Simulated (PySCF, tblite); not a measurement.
# C₃H₄NO+, a complex of two parts: NMR shifts, interaction energy, infrared bands, spin-spin couplings and core binding energies, part 2 of 3

tblite 0.8.0 and PySCF 2.14.0. Atoms count from 0, parts from 1. The steps go on from the part before.

## 6. Counterpoise and decomposition: PBE0-D3(BJ)/def2-TZVPD

Job settings and geometry (Å):

```
{"job": {"kind": "inter", "xc": "PBE0", "basis": "def2-TZVPD", "disp": "d3bj"}, "charge": 1, "multiplicity": 1, "parts": [{"atoms": "0-6", "charge": 1, "multiplicity": 1}, {"atoms": "7-8", "charge": 0, "multiplicity": 1}]}
C     -0.893856     0.383066     0.717428
C      0.017384    -0.047677    -0.302034
N      0.747451    -0.391935    -1.115470
H     -0.986017    -0.408352     1.477427
H     -1.877460     0.580069     0.263976
H     -0.507448     1.303151     1.182592
H      1.420287    -0.716234    -1.869788
C      2.558847    -1.274452    -3.145470
O      3.268041    -1.626011    -3.937518
```

Level: PBE0-D3(BJ)/def2-TZVPD interaction energy, counterpoise and uncorrected, gas phase.

Output:

```text
part 1, own basis, geometry of the cluster
coarse grid: 5720 points
cycle   1  E = -132.9410765712  dE =  5.943e-01  |g| = 2.650e-01  |ddm| = 2.260e+00
cycle   2  E = -132.9390473065  dE =  2.029e-03  |g| = 3.045e-01  |ddm| = 6.857e-01
cycle   3  E = -132.9553973846  dE = -1.635e-02  |g| = 1.214e-01  |ddm| = 1.985e-01
cycle   4  E = -132.9582550161  dE = -2.858e-03  |g| = 3.519e-02  |ddm| = 7.363e-02
cycle   5  E = -132.9585335817  dE = -2.786e-04  |g| = 3.916e-03  |ddm| = 2.847e-02
cycle   6  E = -132.9585366366  dE = -3.055e-06  |g| = 5.534e-04  |ddm| = 6.412e-03
final grid: 54896 points
cycle   7  E = -132.9504472094  dE = -2.805e-05  |g| = 4.734e-03  |ddm| = 8.185e-02
cycle   8  E = -132.9504477748  dE = -5.654e-07  |g| = 4.417e-03  |ddm| = 8.210e-03
cycle   9  E = -132.9504522244  dE = -4.450e-06  |g| = 1.077e-03  |ddm| = 4.196e-03
cycle  10  E = -132.9504524525  dE = -2.281e-07  |g| = 2.528e-04  |ddm| = 5.713e-04
cycle  11  E = -132.9504524648  dE = -1.226e-08  |g| = 5.376e-05  |ddm| = 1.567e-04
cycle  12  E = -132.9504524655  dE = -6.897e-10  |g| = 7.885e-06  |ddm| = 4.868e-05
converged SCF energy = -132.9504524655

part 2, own basis, geometry of the cluster
coarse grid: 2176 points
cycle   1  E = -113.1792933988  dE =  2.131e-01  |g| = 5.398e-01  |ddm| = 1.162e+00
cycle   2  E = -112.9470251243  dE =  2.323e-01  |g| = 1.255e+00  |ddm| = 7.237e-01
cycle   3  E = -113.2309457578  dE = -2.839e-01  |g| = 2.534e-02  |ddm| = 4.992e-01
cycle   4  E = -113.2310926437  dE = -1.469e-04  |g| = 9.302e-03  |ddm| = 2.817e-02
cycle   5  E = -113.2311120864  dE = -1.944e-05  |g| = 1.490e-03  |ddm| = 6.575e-03
cycle   6  E = -113.2311124585  dE = -3.721e-07  |g| = 1.688e-04  |ddm| = 6.337e-04
final grid: 22416 points
cycle   7  E = -113.2312189097  dE =  3.444e-06  |g| = 1.028e-02  |ddm| = 1.882e-02
cycle   8  E = -113.2311520295  dE =  6.688e-05  |g| = 2.200e-02  |ddm| = 1.239e-02
cycle   9  E = -113.2312368527  dE = -8.482e-05  |g| = 2.454e-04  |ddm| = 8.751e-03
cycle  10  E = -113.2312368640  dE = -1.134e-08  |g| = 1.731e-05  |ddm| = 1.306e-04
cycle  11  E = -113.2312368641  dE = -4.576e-11  |g| = 5.510e-06  |ddm| = 1.292e-05
converged SCF energy = -113.2312368641

part 1, own basis, relaxed alone
coarse grid: 5720 points
cycle   1  E = -132.9426406577  dE =  6.224e-01  |g| = 2.714e-01  |ddm| = 2.283e+00
cycle   2  E = -132.9357973015  dE =  6.843e-03  |g| = 3.459e-01  |ddm| = 6.778e-01
cycle   3  E = -132.9576159598  dE = -2.182e-02  |g| = 1.194e-01  |ddm| = 2.107e-01
cycle   4  E = -132.9604187212  dE = -2.803e-03  |g| = 3.337e-02  |ddm| = 7.420e-02
cycle   5  E = -132.9606707171  dE = -2.520e-04  |g| = 3.849e-03  |ddm| = 2.852e-02
cycle   6  E = -132.9606736437  dE = -2.927e-06  |g| = 6.177e-04  |ddm| = 6.195e-03
final grid: 54896 points
cycle   7  E = -132.9525316130  dE = -2.730e-05  |g| = 4.853e-03  |ddm| = 8.759e-02
cycle   8  E = -132.9525323972  dE = -7.843e-07  |g| = 4.429e-03  |ddm| = 8.482e-03
cycle   9  E = -132.9525368958  dE = -4.499e-06  |g| = 9.959e-04  |ddm| = 4.270e-03
cycle  10  E = -132.9525370862  dE = -1.904e-07  |g| = 2.776e-04  |ddm| = 5.505e-04
cycle  11  E = -132.9525371012  dE = -1.503e-08  |g| = 5.630e-05  |ddm| = 1.642e-04
cycle  12  E = -132.9525371019  dE = -7.506e-10  |g| = 6.948e-06  |ddm| = 4.832e-05
converged SCF energy = -132.9525371019

part 2, own basis, relaxed alone
coarse grid: 2176 points
cycle   1  E = -113.1773633636  dE =  1.969e-01  |g| = 5.471e-01  |ddm| = 1.156e+00
cycle   2  E = -112.9235223198  dE =  2.538e-01  |g| = 1.303e+00  |ddm| = 7.442e-01
cycle   3  E = -113.2310565911  dE = -3.075e-01  |g| = 2.380e-02  |ddm| = 5.160e-01
cycle   4  E = -113.2311846163  dE = -1.280e-04  |g| = 9.081e-03  |ddm| = 2.765e-02
cycle   5  E = -113.2312031562  dE = -1.854e-05  |g| = 1.495e-03  |ddm| = 6.407e-03
cycle   6  E = -113.2312035308  dE = -3.746e-07  |g| = 1.845e-04  |ddm| = 6.527e-04
final grid: 22416 points
cycle   7  E = -113.2311882575  dE =  3.468e-06  |g| = 1.040e-02  |ddm| = 1.932e-02
cycle   8  E = -113.2311165289  dE =  7.173e-05  |g| = 2.264e-02  |ddm| = 1.266e-02
cycle   9  E = -113.2312067553  dE = -9.023e-05  |g| = 2.393e-04  |ddm| = 8.987e-03
cycle  10  E = -113.2312067661  dE = -1.078e-08  |g| = 1.353e-05  |ddm| = 1.178e-04
cycle  11  E = -113.2312067661  dE = -2.422e-11  |g| = 5.075e-06  |ddm| = 1.064e-05
converged SCF energy = -113.2312067661

cluster
final grid: 77312 points
cycle   1  E = -246.1937303014  dE = -1.873e-02  |g| = 1.883e-01  |ddm| = 1.302e+00
cycle   2  E = -246.1695730911  dE =  2.416e-02  |g| = 4.199e-01  |ddm| = 3.794e-01
cycle   3  E = -246.2007656518  dE = -3.119e-02  |g| = 1.462e-02  |ddm| = 1.658e-01
cycle   4  E = -246.2007861134  dE = -2.046e-05  |g| = 1.148e-02  |ddm| = 2.432e-02
cycle   5  E = -246.2008115662  dE = -2.545e-05  |g| = 2.826e-03  |ddm| = 9.023e-03
cycle   6  E = -246.2008133747  dE = -1.809e-06  |g| = 4.032e-04  |ddm| = 4.332e-03
cycle   7  E = -246.2008134137  dE = -3.898e-08  |g| = 1.037e-04  |ddm| = 7.945e-04
cycle   8  E = -246.2008134162  dE = -2.528e-09  |g| = 1.742e-05  |ddm| = 1.657e-04
cycle   9  E = -246.2008134163  dE = -5.770e-11  |g| = 5.190e-06  |ddm| = 2.646e-05
converged SCF energy = -246.2008134163

part 1 in the basis of the cluster
final grid: 77312 points
cycle   1  E = -132.9505426350  dE = -9.166e-05  |g| = 5.203e-04  |ddm| = 9.730e-01
cycle   2  E = -132.9505427097  dE = -7.470e-08  |g| = 1.363e-04  |ddm| = 2.273e-02
cycle   3  E = -132.9505426989  dE =  1.085e-08  |g| = 2.678e-04  |ddm| = 6.440e-04
cycle   4  E = -132.9505427139  dE = -1.500e-08  |g| = 1.240e-05  |ddm| = 1.484e-04
cycle   5  E = -132.9505427139  dE = -2.933e-11  |g| = 3.171e-06  |ddm| = 1.686e-05
converged SCF energy = -132.9505427139

part 2 in the basis of the cluster
final grid: 77312 points
cycle   1  E = -113.2313350988  dE = -9.720e-05  |g| = 4.601e-04  |ddm| = 6.684e-01
cycle   2  E = -113.2313351279  dE = -2.904e-08  |g| = 8.639e-05  |ddm| = 1.404e-02
cycle   3  E = -113.2313351256  dE =  2.222e-09  |g| = 1.416e-04  |ddm| = 5.402e-04
cycle   4  E = -113.2313351293  dE = -3.615e-09  |g| = 1.747e-05  |ddm| = 6.896e-05
cycle   5  E = -113.2313351293  dE = -5.042e-11  |g| = 1.611e-06  |ddm| = 2.158e-05
converged SCF energy = -113.2313351293

Interaction energy (kcal/mol)
  counterpoise      -12.504
  uncorrected       -12.622
  dispersion part    -0.621
  deformation         1.294
  binding           -11.210

Decomposition of the uncorrected value (kcal/mol)
  electrostatic     -11.018
  Pauli              15.215
  orbital           -16.198
  dispersion         -0.621

Charge of each part in the cluster: 0.937 0.063
```

Run time: 19 s. Hardware: 1 thread of Arm Neoverse V2, shared host; peak memory 0.67 GiB.

Counterpoise interaction energy: -12.50 kcal/mol.

## 7. Harmonic vibrations: PBE0-D3(BJ)/def2-SVPD

Job settings and geometry (Å):

```
{"job": {"kind": "irdft", "xc": "PBE0", "basis": "def2-SVPD", "disp": "d3bj", "grid": 2}, "charge": 1, "multiplicity": 1, "parts": [{"atoms": "0-6", "charge": 1, "multiplicity": 1}, {"atoms": "7-8", "charge": 0, "multiplicity": 1}]}
C     -0.893856     0.383066     0.717428
C      0.017384    -0.047677    -0.302034
N      0.747451    -0.391935    -1.115470
H     -0.986017    -0.408352     1.477427
H     -1.877460     0.580069     0.263976
H     -0.507448     1.303151     1.182592
H      1.420287    -0.716234    -1.869788
C      2.558847    -1.274452    -3.145470
O      3.268041    -1.626011    -3.937518
```

Method: PBE0-D3(BJ)/def2-SVPD harmonic vibrations by differences of gradients, gas phase.

Output:

```text
coarse grid: 7888 points
cycle   1  E = -245.8148604267  dE =  8.258e-01  |g| = 6.078e-01  |ddm| = 4.494e+00
cycle   2  E = -245.4858827506  dE =  3.290e-01  |g| = 1.461e+00  |ddm| = 1.410e+00
cycle   3  E = -245.8955558291  dE = -4.097e-01  |g| = 8.439e-02  |ddm| = 9.092e-01
cycle   4  E = -245.8963656370  dE = -8.098e-04  |g| = 6.232e-02  |ddm| = 1.699e-01
cycle   5  E = -245.8970508039  dE = -6.852e-04  |g| = 2.612e-02  |ddm| = 6.791e-02
cycle   6  E = -245.8972030749  dE = -1.523e-04  |g| = 3.250e-03  |ddm| = 2.784e-02
cycle   7  E = -245.8972053992  dE = -2.324e-06  |g| = 4.504e-04  |ddm| = 4.181e-03
final grid: 77312 points
cycle   8  E = -245.9358378460  dE = -2.702e-06  |g| = 1.143e-02  |ddm| = 4.317e-02
cycle   9  E = -245.9357543447  dE =  8.350e-05  |g| = 2.414e-02  |ddm| = 2.472e-02
cycle  10  E = -245.9358625676  dE = -1.082e-04  |g| = 1.898e-03  |ddm| = 1.510e-02
cycle  11  E = -245.9358634186  dE = -8.510e-07  |g| = 2.896e-04  |ddm| = 2.532e-03
cycle  12  E = -245.9358634315  dE = -1.295e-08  |g| = 1.580e-04  |ddm| = 3.837e-04
cycle  13  E = -245.9358634367  dE = -5.149e-09  |g| = 2.697e-05  |ddm| = 1.450e-04
cycle  14  E = -245.9358634368  dE = -1.692e-10  |g| = 5.521e-06  |ddm| = 4.318e-05
converged SCF energy = -245.9358634368

mode    cm-1     km/mol
  1      71.4      0.05
  2      76.0      0.05
  3     192.3     47.16
  4     203.8      4.60
  5     206.5      3.84
  6     409.5      0.01
  7     410.2      0.01
  8     956.2     43.22
  9     985.3     72.44
 10     985.8     72.44
 11    1018.1      0.06
 12    1018.4      0.03
 13    1359.8     34.08
 14    1394.2     20.40
 15    1394.4     20.37
 16    2333.4    290.20
 17    2352.3      0.67
 18    2920.4   3491.84
 19    3054.7      0.09
 20    3160.3     30.09
 21    3161.7     30.37
```

Wall time 5.7 min (1 thread of Arm Neoverse V2, shared host); peak memory 0.6 GiB.

The strongest bands and the atoms that carry them:

| cm⁻¹ | km/mol | atoms |
| --- | --- | --- |
| 192 | 47.2 | O8 35 %, C7 26 %, N2 13 %, C0 12 % |
| 956 | 43.2 | C0 44 %, N2 25 % |
| 985 | 72.4 | H6 76 % |
| 986 | 72.4 | H6 77 % |
| 2333 | 290.2 | C1 43 %, H6 25 %, N2 13 %, C7 10 % |
| 2920 | 3491.8 | H6 63 %, N2 25 % |

Strongest bands of the parts alone (cm⁻¹, km/mol): part 1: 608 (133), 608 (133), 3712 (769); part 2: 2264 (86).

On forming the cluster at 298.15 K and 1 atm (harmonic, kcal/mol): zero-point energy +1.15, all enthalpy terms beyond the electronic energy +0.95, −TΔS +8.74.

## 8. Spin-spin couplings: B3LYP/pcJ-1

Job settings and geometry (Å):

```
{"job": {"kind": "j", "xc": "B3LYP", "basis": "pcJ-1"}, "charge": 1, "multiplicity": 1, "parts": [{"atoms": "0-6", "charge": 1, "multiplicity": 1}, {"atoms": "7-8", "charge": 0, "multiplicity": 1}]}
C     -0.893856     0.383066     0.717428
C      0.017384    -0.047677    -0.302034
N      0.747451    -0.391935    -1.115470
H     -0.986017    -0.408352     1.477427
H     -1.877460     0.580069     0.263976
H     -0.507448     1.303151     1.182592
H      1.420287    -0.716234    -1.869788
C      2.558847    -1.274452    -3.145470
O      3.268041    -1.626011    -3.937518
```

Level: B3LYP/pcJ-1 indirect spin-spin coupling, non-relativistic, gas phase.

Output:

```text
coarse grid: 7888 points
cycle   1  E = -246.2627982671  dE =  8.236e-01  |g| = 6.890e-01  |ddm| = 2.467e+00
cycle   2  E = -245.7792887788  dE =  4.835e-01  |g| = 1.761e+00  |ddm| = 1.115e+00
cycle   3  E = -246.3539799573  dE = -5.747e-01  |g| = 1.076e-01  |ddm| = 7.577e-01
cycle   4  E = -246.3549390776  dE = -9.591e-04  |g| = 8.641e-02  |ddm| = 1.002e-01
cycle   5  E = -246.3561839476  dE = -1.245e-03  |g| = 3.545e-02  |ddm| = 5.160e-02
cycle   6  E = -246.3564551021  dE = -2.712e-04  |g| = 4.213e-03  |ddm| = 1.965e-02
cycle   7  E = -246.3564586305  dE = -3.528e-06  |g| = 4.323e-04  |ddm| = 2.262e-03
final grid: 77312 points
cycle   8  E = -246.4063898283  dE = -9.273e-05  |g| = 6.591e-03  |ddm| = 1.432e-02
cycle   9  E = -246.4063695580  dE =  2.027e-05  |g| = 1.253e-02  |ddm| = 8.061e-03
cycle  10  E = -246.4063963269  dE = -2.677e-05  |g| = 2.297e-03  |ddm| = 5.842e-03
cycle  11  E = -246.4063973398  dE = -1.013e-06  |g| = 4.345e-04  |ddm| = 1.338e-03
cycle  12  E = -246.4063973672  dE = -2.743e-08  |g| = 2.699e-04  |ddm| = 3.166e-04
cycle  13  E = -246.4063973820  dE = -1.475e-08  |g| = 3.820e-05  |ddm| = 1.347e-04
cycle  14  E = -246.4063973823  dE = -2.994e-10  |g| = 1.073e-05  |ddm| = 2.745e-05
converged SCF energy = -246.4063973823

Indirect spin-spin couplings (Hz)
  i      j    bonds     total        FC       PSO       DSO        SD
  0 C    1 C    1     66.591    69.249    -2.856     0.182     0.015
  0 C    2 N    2     -0.818    -0.857     0.176     0.075    -0.212
  0 C    3 H    1    152.221   150.672     0.892     0.492     0.166
  0 C    4 H    1    152.214   150.664     0.891     0.492     0.167
  0 C    5 H    1    152.244   150.694     0.891     0.492     0.166
  0 C    6 H    3      2.381     1.977     0.901    -0.605     0.108
  0 C    7 C   99      0.747     0.736     0.019    -0.015     0.006
  1 C    2 N    1    -67.357   -56.893    -3.328    -0.019    -7.116
  1 C    3 H    2     -9.354    -9.313    -0.059    -0.162     0.180
  1 C    4 H    2     -9.375    -9.334    -0.058    -0.163     0.181
  1 C    5 H    2     -9.410    -9.369    -0.058    -0.163     0.180
  1 C    6 H    2     49.925    43.640     7.111    -1.604     0.778
  1 C    7 C   99     11.608    11.568     0.078    -0.029    -0.008
  1 C    8 O   99     -0.516    -0.526    -0.016     0.037    -0.011
  2 N    3 H    3     -2.856    -2.746    -0.343     0.210     0.022
  2 N    4 H    3     -2.857    -2.746    -0.345     0.210     0.023
  2 N    5 H    3     -2.828    -2.717    -0.343     0.210     0.023
  2 N    6 H    1   -140.569  -140.290     0.693    -0.291    -0.681
  2 N    7 C   99    -40.942   -40.793    -0.029    -0.037    -0.083
  2 N    8 O   99      1.999     1.860     0.105    -0.010     0.044
  3 H    4 H    2    -20.433   -20.602     3.003    -3.029     0.194
  3 H    5 H    2    -20.413   -20.581     3.003    -3.029     0.194
  3 H    6 H    4     -3.212    -3.166     1.704    -1.765     0.015
  3 H    7 C   99     -0.632    -0.657     0.062    -0.047     0.010
  4 H    5 H    2    -20.444   -20.613     3.003    -3.029     0.195
  4 H    6 H    4     -3.210    -3.165     1.707    -1.767     0.015
  4 H    7 C   99     -0.633    -0.659     0.063    -0.047     0.010
  5 H    6 H    4     -3.236    -3.191     1.710    -1.770     0.016
  5 H    7 C   99     -0.642    -0.667     0.063    -0.048     0.010
  6 H    7 C   99     14.414    12.865    -0.476     1.099     0.925
  6 H    8 O   99     -1.905     0.611    -2.145     0.172    -0.542
  7 C    8 O    1     16.080    13.178    11.462     0.085    -8.646

== part 1 alone, relaxed ==
coarse grid: 5720 points
cycle   1  E = -133.0314562388  dE =  5.981e-01  |g| = 2.889e-01  |ddm| = 2.025e+00
cycle   2  E = -133.0155186577  dE =  1.594e-02  |g| = 4.118e-01  |ddm| = 4.244e-01
cycle   3  E = -133.0461535916  dE = -3.063e-02  |g| = 1.339e-01  |ddm| = 2.366e-01
cycle   4  E = -133.0497205471  dE = -3.567e-03  |g| = 3.778e-02  |ddm| = 8.272e-02
cycle   5  E = -133.0500379787  dE = -3.174e-04  |g| = 3.911e-03  |ddm| = 2.178e-02
cycle   6  E = -133.0500410217  dE = -3.043e-06  |g| = 5.660e-04  |ddm| = 2.358e-03
final grid: 54896 points
cycle   7  E = -133.0726325260  dE = -4.382e-05  |g| = 4.074e-03  |ddm| = 1.039e-02
cycle   8  E = -133.0726326084  dE = -8.241e-08  |g| = 3.992e-03  |ddm| = 4.731e-03
cycle   9  E = -133.0726363483  dE = -3.740e-06  |g| = 4.066e-04  |ddm| = 2.381e-03
cycle  10  E = -133.0726363276  dE =  2.073e-08  |g| = 5.243e-04  |ddm| = 4.448e-04
cycle  11  E = -133.0726363825  dE = -5.497e-08  |g| = 8.706e-05  |ddm| = 2.558e-04
cycle  12  E = -133.0726363843  dE = -1.737e-09  |g| = 6.028e-06  |ddm| = 5.379e-05
cycle  13  E = -133.0726363843  dE = -7.446e-12  |g| = 5.907e-07  |ddm| = 3.456e-06
converged SCF energy = -133.0726363843

Indirect spin-spin couplings (Hz)
  i      j    bonds     total        FC       PSO       DSO        SD
  0 C    1 C    1     66.375    69.234    -3.007     0.179    -0.030
  0 C    2 N    2     -1.452    -1.377     0.090     0.077    -0.241
  0 C    3 H    1    153.523   152.002     0.872     0.484     0.166
  0 C    4 H    1    153.530   152.008     0.872     0.484     0.166
  0 C    5 H    1    153.531   152.010     0.872     0.484     0.166
  0 C    6 H    3      2.598     2.216     0.994    -0.709     0.097
  1 C    2 N    1    -78.534   -67.322    -3.991    -0.019    -7.201
  1 C    3 H    2     -9.264    -9.205    -0.073    -0.173     0.187
  1 C    4 H    2     -9.263    -9.204    -0.073    -0.173     0.187
  1 C    5 H    2     -9.244    -9.185    -0.073    -0.173     0.188
  1 C    6 H    2     55.107    48.981     7.291    -1.861     0.697
  2 N    3 H    3     -2.964    -2.859    -0.341     0.216     0.020
  2 N    4 H    3     -2.963    -2.859    -0.341     0.216     0.021
  2 N    5 H    3     -2.983    -2.878    -0.343     0.216     0.021
  2 N    6 H    1   -163.244  -162.832     0.447    -0.199    -0.660
  3 H    4 H    2    -20.832   -20.986     3.017    -3.050     0.188
  3 H    5 H    2    -20.848   -21.003     3.016    -3.050     0.188
  3 H    6 H    4     -3.874    -3.776     1.970    -2.081     0.014
  4 H    5 H    2    -20.849   -21.003     3.016    -3.050     0.188
  4 H    6 H    4     -3.874    -3.776     1.970    -2.082     0.014
  5 H    6 H    4     -3.857    -3.760     1.969    -2.080     0.014

== part 2 alone, relaxed ==
coarse grid: 2176 points
cycle   1  E = -113.2298827463  dE =  1.934e-01  |g| = 5.873e-01  |ddm| = 1.371e+00
cycle   2  E = -112.8923307666  dE =  3.376e-01  |g| = 1.482e+00  |ddm| = 7.919e-01
cycle   3  E = -113.2895170312  dE = -3.972e-01  |g| = 3.612e-02  |ddm| = 6.133e-01
cycle   4  E = -113.2898054510  dE = -2.884e-04  |g| = 1.206e-02  |ddm| = 5.467e-02
cycle   5  E = -113.2898371695  dE = -3.172e-05  |g| = 2.038e-03  |ddm| = 1.165e-02
cycle   6  E = -113.2898378421  dE = -6.725e-07  |g| = 2.512e-04  |ddm| = 9.376e-04
final grid: 22416 points
cycle   7  E = -113.3170451287  dE = -4.687e-05  |g| = 5.599e-03  |ddm| = 5.850e-03
cycle   8  E = -113.3170235797  dE =  2.155e-05  |g| = 1.235e-02  |ddm| = 7.152e-03
cycle   9  E = -113.3170498759  dE = -2.630e-05  |g| = 4.603e-04  |ddm| = 5.261e-03
cycle  10  E = -113.3170499151  dE = -3.917e-08  |g| = 4.540e-05  |ddm| = 2.328e-04
cycle  11  E = -113.3170499155  dE = -3.956e-10  |g| = 8.260e-06  |ddm| = 3.474e-05
converged SCF energy = -113.3170499155

Indirect spin-spin couplings (Hz)
  i      j    bonds     total        FC       PSO       DSO        SD
  0 C    1 O    1     21.280    12.497    14.968     0.093    -6.277
```

It took 22 s on 1 thread of Arm Neoverse V2, shared host; peak memory 0.78 GiB.

Beyond four bonds or across contacts, the largest of 1 Hz or more: N2–C7 -40.9 Hz, H6–C7 14.4 Hz, C1–C7 11.6 Hz, N2–O8 2.0 Hz.

Couplings of 1 Hz or more over one to four bonds, nine at most for each number, with means over like pairs (isotopes 13C, 1H, 15N, 17O):

| pair | bonds | J (Hz) | Fermi contact (Hz) |
| --- | --- | --- | --- |
| C0–H3 | 1 | 152.2 | 150.7 |
| N2–H6 | 1 | -140.6 | -140.3 |
| C1–N2 | 1 | -67.4 | -56.9 |
| C0–C1 | 1 | 66.6 | 69.2 |
| C7–O8 | 1 | 16.1 | 13.2 |
| C1–H6 | 2 | 49.9 | 43.6 |
| H3–H4 | 2 | -20.4 | -20.6 |
| C1–H3 | 2 | -9.4 | -9.3 |
| N2–H3 | 3 | -2.8 | -2.7 |
| C0–H6 | 3 | 2.4 | 2.0 |
| H3–H6 | 4 | -3.2 | -3.2 |

Quadrupole couplings from the field gradients of the same density:

```csv
atom,isotope,eQq/h (MHz),η
O8,17O,4.624,0.00
N2,14N,-0.330,0.00
```

Against the parts alone, each relaxed by itself:

```
 pair  alone (Hz)  in the cluster  change (Hz)
N2–H6      -163.2          -140.6        +22.7
C1–N2       -78.5           -67.4        +11.2
C7–O8        21.3            16.1         -5.2
C1–H6        55.1            49.9         -5.2
C0–H4       153.5           152.2         -1.3
C0–H3       153.5           152.2         -1.3
```

(Part 2 of 3 ends here.)
